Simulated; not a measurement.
## Relative stability

The two ends of one reaction step of C3H9N, closed shell (PBE0-D4/def2-TZVP).

A:

```
13
angstrom
N -1.4650 0.2136 0.2465
C -0.1407 0.0169 -0.3317
H -0.1654 0.0099 -1.4351
C 0.4011 -1.3233 0.1292
C 0.7590 1.1578 0.1055
H 1.7634 1.0445 -0.3088
H 0.3658 2.1216 -0.2308
H 0.8296 1.1835 1.1960
H -1.8622 1.0922 -0.0642
H -2.0965 -0.5201 -0.0520
H 0.4658 -1.3472 1.2200
H -0.2500 -2.1427 -0.1888
H 1.3949 -1.5068 -0.2857
```

B:

```xyz
13
angstrom
N -2.2458 0.2768 0.6602
C 0.8577 0.0184 -0.8015
H 0.4453 0.1271 -1.8031
C 0.7776 -1.3437 -0.2062
C 1.3706 1.0877 -0.2060
H 1.7953 1.0300 0.7921
H 1.3933 2.0547 -0.6953
H -1.3449 0.6968 0.4564
H -2.9556 0.9076 0.3087
H -2.3430 0.2539 1.6679
H 1.2391 -1.3754 0.7829
H -0.2674 -1.6549 -0.1118
H 1.2776 -2.0790 -0.8440
```

Computed with an electronic-structure code (basis: def2-TZVPP); correlated methods freeze the cores. B3LYP uses VWN-RPA correlation.

Q: Which structure is lower at CCSD(T), and by how much? (To be estimated.)

A: Computed: A, by 0.659 eV (electronic energy, against the other). By their contacts, A is C₃H₉N (CC(C)N) and B is a complex of C₃H₆ (C=CC) + NH₃.

All methods give the same order:

| method | E(B) − E(A) (eV) |
| --- | --- |
| SPW92 | 1.011 |
| PBE-D4 | 0.669 |
| BLYP-D4 | 0.458 |
| r2SCAN-D4 | 0.706 |
| B97M-V | 0.651 |
| PBE0-D4 | 0.784 |
| B3LYP-D4 | 0.567 |
| r2SCAN0-D4 | 0.789 |
| BHLYP-D4 | 0.677 |
| CAM-B3LYP-D4 | 0.681 |
| wB97X-V | 0.791 |
| wB97M-V | 0.690 |
| B2PLYP | 0.588 |
| PBE-QIDH | 0.841 |
| RPA on PBE | 0.664 |
| HF | 0.537 |
| MP2 | 0.725 |
| CCSD | 0.671 |
| CCSD(T) | 0.659 |

No T1 diagnostic of these runs exceeds 0.010.

For scale, one of the runs: CCSD(T)/def2-TZVPP, 250 basis functions, launched by `dft run in.yaml --threads 4 --pin off --events-out ev --progress --plain --max-ram 9574MiB`. The run took 30 s on 4 CPU threads of an AMD EPYC 9R45 (shared host), with 5.6 GiB of host memory at its peak.
